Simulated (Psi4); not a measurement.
C$_{4}$H$_{7}$ (SMILES [CH]=C(C)C), doublet, at a GFN2-xTB geometry. Base run: B3LYP/STO-3G run with Psi4.

Psi4 was given this input:
```
memory 2 GB

molecule {
0 2
  C    -0.01583438    0.01152779    1.49894858
  C    -0.00222843    0.02374520    0.20492787
  H    -0.02223869   -0.69129602    2.29786866
  C     0.00269449    1.29161997   -0.60733811
  H    -0.00662782    2.16401956    0.03942821
  H     0.89090871    1.32760594   -1.23693731
  H    -0.87224194    1.32254452   -1.25552371
  C     0.01033407   -1.24161286   -0.64220029
  H     0.00629703   -2.13018294   -0.01726348
  H    -0.86735589   -1.25472468   -1.28612343
  H     0.90146410   -1.24964698   -1.26747727
}

set basis sto-3g
set reference uks

energy('b3lyp')
print_variables()
```

Each row names what was changed in the base input (with any setting that the change needs).

```
change                         ΔE vs base (kcal/mol)  <S^2>  SCF cycles  dipole (D)
-----------------------------  ---------------------  -----  ----------  ----------
base                                           0.000  0.765          10        0.53
charge = 1; multiplicity = 3                   189.8  2.003           9           -
charge = 2; multiplicity = 2                   563.2  0.764          12           -
charge = 0; multiplicity = 4                       …      …           8           …
charge = 0; multiplicity = 6                   496.0  8.755          19        1.81
charge = -1; multiplicity = 1                  107.3  0.000           8           -
charge = 1; multiplicity = 1                       …  0.000           8           -
```

Problem. Fill in the missing entries.

Solution. 
- charge = 0; multiplicity = 4, ΔE vs base (kcal/mol): 119.7
- charge = 0; multiplicity = 4, <S^2>: 3.756
- charge = 0; multiplicity = 4, dipole (D): 0.48
- charge = 1; multiplicity = 1, ΔE vs base (kcal/mol): 172.3

Open shells are given as the SCF converged; they aren't shown to be the lowest states, and a large step between rows can be another state.

All states are at the same geometry, so the differences are vertical. Another spin state of an ion may lie lower. Anions depend strongly on diffuse functions, and one that lies above the neutral species isn't bound at this level. A row whose <S^2> is well above S(S+1) is a mixture of spin states.
